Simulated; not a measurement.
Input file:

```yaml
crystal:
  periodic: [false, false, false]
  atoms:
    - {symbol: Si, position_ang: [0.000000, 0.000000, 0.589045]}
    - {symbol: B, position_ang: [0.000000, 0.000000, -2.693955]}
    - {symbol: H, position_ang: [0.000000, 0.000000, 2.104910]}
basis:
  gaussian: {orbitals: cc-pVDZ}
magnetization: {spin_polarized: true, initial_magnetization: 0}
hamiltonian: {xc: {name: PBE0}}
output: {orbitals: {seedname: orbitals}}
```

```sh
$ dft run in.yaml --threads 1 --pin off --events-out ev --progress --plain --max-ram 2393MiB
```

Output:

```
362 factors; integrals over basis functions are off by at most 1.4e-3 eV
mean field evaluation 1: about -8553.1990 eV, gradient 1.2e1 eV
mean field evaluation 2: about -8469.8238 eV, gradient 7.7e1 eV
mean field evaluation 4: about -8546.4844 eV, gradient 2.7e1 eV
mean field evaluation 8: about -8556.5851 eV, gradient 1.2e-1 eV
mean field evaluation 16: about -8556.6806 eV, gradient 6.6e-1 eV
mean field evaluation 32: about -8557.5093 eV, gradient 5.8e-1 eV
mean field evaluation 64: about -8557.4364 eV, gradient 2.0e-1 eV
mean field evaluation 96: about -8556.5441 eV, gradient 1.3e0 eV
mean field evaluation 128: about -8557.5168 eV, gradient 2.0e-6 eV
mean field -8557.51684474 eV, -314.4829435509 hartree, gradient 3.5e-6 eV, S^2 1.010999; 11 other end points of the search recorded, 0 dependent functions left out
reference -8557.51686999 eV, -314.4829444787 hartree; 10, 10 occupied and 27, 27 virtual orbitals, 362 factors
Total energy: -8557.51686999 eV, -314.4829444787 hartree
```

Ran on 1 thread of Arm Neoverse V1, shared host: 7 s wall, 0.15 GiB peak host memory.
